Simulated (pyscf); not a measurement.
**Routes from `[CH2]=[C]([F])[F]`**

Candidate steps break at most two bonds and form at most two. Each was searched with GFN2-xTB (tblite) first. Optimised with ωB97X-D3(BJ)/def2-SVP in PySCF. MP2 and CC: frozen core, UHF for open shells. ΔMP2 is the change of the MP2 total energy from the triple- to the quadruple-zeta basis. Energies: CCSD(T)/def2-TZVPP + ΔMP2(QZVPP), kJ/mol, from the reactant's lowest minimum found, singlet surface; ΔG‡ with ideal gas, 1 atm, RRHO with modes under 100 cm⁻¹ raised to 100, one conformer, R ln 2 for chiral ones without a mode under 150 cm⁻¹.

```json
[
 {"products": "HC≡C–F + HF", "type": "elimination", "ΔE‡": "378.8", "ΔE": "+193.5", "ΔG‡ 298 K": "355.0", "ΔG‡ 900 K": "346.3", "ν‡ (cm⁻¹)": "1709i"},
 {"products": "F–C:–CH₂–F [singlet]", "type": "group migration", "ΔE‡": "458.7", "ΔE": "+259.4", "ΔG‡ 298 K": "444.8", "ΔG‡ 900 K": "438.5", "ν‡ (cm⁻¹)": "856i"}
]
```

Candidates for which no direct saddle was found, with how the search ended (this doesn't prove that none exists):
- :HC–CH(F)–F: search ended without exactly one imaginary mode

Plain bond fissions and candidates not yet searched are not listed, and one of them may be faster. Each barrier is that of the saddle found; lower ones may exist. A restricted solution here is unstable towards spin polarisation, so biradical character is likely and single-reference numbers are less safe. The CCSD(T) − MP2 part came from the unnamed code, without density fitting, on the same reference. The largest closed-shell T1 diagnostic is 0.060, which may signal static correlation.
